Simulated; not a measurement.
# Molecular dynamics of C₃H₆FN

The input (input.yaml):

```yaml
crystal:
  periodic: [false, false, false]
  atoms:
    - { symbol: C, position_ang: [-0.515398, 0.635232, 1.193942] }
    - { symbol: C, position_ang: [-0.010137, 0.71055, -0.254158] }
    - { symbol: C, position_ang: [0.76111, -0.383002, -0.763303] }
    - { symbol: "N", position_ang: [-0.028495, -1.356268, -1.175696] }
    - { symbol: F, position_ang: [2.127219, -0.458598, -0.951092] }
    - { symbol: H, position_ang: [-1.379483, 1.296532, 1.319962] }
    - { symbol: H, position_ang: [0.247043, 0.946185, 1.923822] }
    - { symbol: H, position_ang: [-0.834247, -0.380409, 1.458729] }
    - { symbol: H, position_ang: [-0.900106, -0.441568, -0.912776] }
    - { symbol: H, position_ang: [0.331232, 1.707023, -0.539279] }
    - { symbol: H, position_ang: [0.266659, -2.332677, -1.279652] }
basis:
  gaussian: { orbitals: "6-31G" }
hamiltonian:
  xc: b3lyp
  dispersion: d4
md:
  timestep: 0.5
  n_steps: 200
  ensemble: nve
  temperature: 300.0
  initial_velocities: maxwell_boltzmann
  seed: 3356
```

Run as:

```bash
$ dft run input.yaml --threads 1 --pin off --max-ram 2048MiB --backend cpu --events-out ev --progress --plain --runs-dir out
```

It starts at the highest image of a converged band. Of that band: Neighbouring images differ by up to 2.6 eV, so the band resolves the path poorly. A vibrational analysis at the climbing image gives one clearly imaginary mode, 2061i cm⁻¹: a first-order saddle point.

Output, in part (step lines, the closing report, with atoms numbered from 0):

```
md step     0: t =     0.00 fs  T =   300.0 K  F+E_penalty+E_count = -7410.59925830 eV  E_kin = 0.349002 eV  conserved = -7410.25025630 eV  (27 SCF iters)
[... lines left out ...]
Total energy: -7411.52467845 eV, -272.3685082213 hartree
Atom 0 at    -0.301277     0.771437     1.259709 Å, force     0.698731    -0.118030    -1.940909 eV/Å
Atom 1 at    -0.292375     0.565064    -0.318396 Å, force    -1.196902     1.718769    -1.021485 eV/Å
Atom 2 at     0.713802    -0.342470    -0.928964 Å, force    -7.713746    -4.770247     0.717142 eV/Å
Atom 3 at     0.217702    -1.497924    -1.303100 Å, force     1.770656     0.140555    -2.087593 eV/Å
Atom 4 at     1.960339    -0.425663    -0.738555 Å, force     7.460475     2.585689     1.249319 eV/Å
Atom 5 at     0.393609     1.556874     1.589023 Å, force    -0.565116     0.045831     0.034400 eV/Å
Atom 6 at     0.042653    -0.155001     1.649934 Å, force     0.403792    -1.031035     0.815854 eV/Å
Atom 7 at    -1.340586     0.860739     1.555632 Å, force    -0.042581     0.685626     0.306796 eV/Å
Atom 8 at    -1.352582    -0.069181    -0.565667 Å, force     2.909533     2.516569     0.084029 eV/Å
Atom 9 at    -0.042184     1.585662    -0.898880 Å, force    -1.732625    -1.600676     1.285393 eV/Å
Atom 10 at     1.129747    -2.008696    -1.638909 Å, force    -1.992217    -0.173051     0.557056 eV/Å
Dipole moment:     0.103879     0.320509     0.195069 e Å
```

The steps, from the saved trajectory:

```json
{"time (fs)": "0", "T (K)": "300", "potential energy less start (eV)": "0.000", "conserved less start (meV/atom)": "0.00"}
{"time (fs)": "3", "T (K)": "209", "potential energy less start (eV)": "0.107", "conserved less start (meV/atom)": "0.18"}
{"time (fs)": "6", "T (K)": "416", "potential energy less start (eV)": "-0.132", "conserved less start (meV/atom)": "0.27"}
{"time (fs)": "9", "T (K)": "1598", "potential energy less start (eV)": "-1.515", "conserved less start (meV/atom)": "-0.45"}
{"time (fs)": "12", "T (K)": "1839", "potential energy less start (eV)": "-1.792", "conserved less start (meV/atom)": "-0.10"}
{"time (fs)": "15", "T (K)": "1388", "potential energy less start (eV)": "-1.265", "conserved less start (meV/atom)": "0.08"}
{"time (fs)": "18", "T (K)": "1425", "potential energy less start (eV)": "-1.306", "conserved less start (meV/atom)": "0.21"}
{"time (fs)": "21", "T (K)": "2385", "potential energy less start (eV)": "-2.434", "conserved less start (meV/atom)": "-0.82"}
{"time (fs)": "24", "T (K)": "1851", "potential energy less start (eV)": "-1.806", "conserved less start (meV/atom)": "-0.16"}
{"time (fs)": "27", "T (K)": "1207", "potential energy less start (eV)": "-1.052", "conserved less start (meV/atom)": "0.23"}
{"time (fs)": "30", "T (K)": "1179", "potential energy less start (eV)": "-1.021", "conserved less start (meV/atom)": "0.09"}
{"time (fs)": "33", "T (K)": "1761", "potential energy less start (eV)": "-1.708", "conserved less start (meV/atom)": "-0.74"}
{"time (fs)": "36", "T (K)": "1666", "potential energy less start (eV)": "-1.595", "conserved less start (meV/atom)": "-0.57"}
{"time (fs)": "39", "T (K)": "1415", "potential energy less start (eV)": "-1.297", "conserved less start (meV/atom)": "0.08"}
{"time (fs)": "42", "T (K)": "1623", "potential energy less start (eV)": "-1.539", "conserved less start (meV/atom)": "0.01"}
{"time (fs)": "45", "T (K)": "1851", "potential energy less start (eV)": "-1.817", "conserved less start (meV/atom)": "-1.07"}
{"time (fs)": "48", "T (K)": "1504", "potential energy less start (eV)": "-1.412", "conserved less start (meV/atom)": "-0.99"}
{"time (fs)": "51", "T (K)": "1240", "potential energy less start (eV)": "-1.093", "conserved less start (meV/atom)": "0.07"}
{"time (fs)": "54", "T (K)": "1428", "potential energy less start (eV)": "-1.312", "conserved less start (meV/atom)": "0.01"}
{"time (fs)": "57", "T (K)": "1989", "potential energy less start (eV)": "-1.975", "conserved less start (meV/atom)": "-0.93"}
{"time (fs)": "60", "T (K)": "2059", "potential energy less start (eV)": "-2.056", "conserved less start (meV/atom)": "-0.82"}
{"time (fs)": "63", "T (K)": "1742", "potential energy less start (eV)": "-1.678", "conserved less start (meV/atom)": "-0.11"}
{"time (fs)": "66", "T (K)": "1461", "potential energy less start (eV)": "-1.349", "conserved less start (meV/atom)": "0.17"}
{"time (fs)": "69", "T (K)": "1678", "potential energy less start (eV)": "-1.612", "conserved less start (meV/atom)": "-0.82"}
{"time (fs)": "72", "T (K)": "1371", "potential energy less start (eV)": "-1.252", "conserved less start (meV/atom)": "-0.52"}
{"time (fs)": "75", "T (K)": "1104", "potential energy less start (eV)": "-0.935", "conserved less start (meV/atom)": "0.03"}
{"time (fs)": "78", "T (K)": "1380", "potential energy less start (eV)": "-1.258", "conserved less start (meV/atom)": "-0.15"}
{"time (fs)": "81", "T (K)": "1385", "potential energy less start (eV)": "-1.261", "conserved less start (meV/atom)": "0.13"}
{"time (fs)": "84", "T (K)": "1371", "potential energy less start (eV)": "-1.247", "conserved less start (meV/atom)": "-0.08"}
{"time (fs)": "87", "T (K)": "1455", "potential energy less start (eV)": "-1.345", "conserved less start (meV/atom)": "-0.07"}
{"time (fs)": "90", "T (K)": "2020", "potential energy less start (eV)": "-2.004", "conserved less start (meV/atom)": "-0.29"}
{"time (fs)": "93", "T (K)": "1492", "potential energy less start (eV)": "-1.385", "conserved less start (meV/atom)": "0.21"}
{"time (fs)": "96", "T (K)": "1182", "potential energy less start (eV)": "-1.030", "conserved less start (meV/atom)": "-0.33"}
{"time (fs)": "99", "T (K)": "909", "potential energy less start (eV)": "-0.706", "conserved less start (meV/atom)": "0.24"}
```

All steps were run. The conserved energy stayed within 1.1 meV per atom of its start (net change 0.24 meV per atom), so the integration is sound. The kinetic energy rose, since the run started high on the potential surface and went downhill. A run of 0.1 ps of so small a system gives no equilibrium averages. The orbitals stay closed-shell, which can raise the energy where a bond breaks towards radicals; this wasn't checked here. Limits of this set-up: no polarisation functions.

Between its relaxed ends the band would form N4–H9 and break C2–H9. These pairs go: N4–H9 1.29 → 2.25 Å, C2–H9 1.60 → 1.26 Å. In the last frame they stand as before the step (other bonds may differ from the relaxed reactants and products). These pairs come and go: their bonding changes 9 times, last at 66 of 100 fs, so the outcome isn't settled. It ends as one piece, C3H6FN. Pairs count as bonded within 1.25 times the sum of covalent radii (0.12 Å more for H–H).

Last frame:

```xyz
11
Properties=species:S:1:pos:R:3
C -0.301 0.771 1.260
C -0.292 0.565 -0.318
C 0.714 -0.343 -0.929
N 0.218 -1.498 -1.303
F 1.960 -0.426 -0.739
H 0.394 1.557 1.589
H 0.043 -0.155 1.650
H -1.341 0.861 1.556
H -1.353 -0.069 -0.566
H -0.042 1.586 -0.899
H 1.130 -2.009 -1.639
```

Run time: 6.9 min on 1 thread of Arm Neoverse V2 (shared host), peak memory 0.12 GiB.
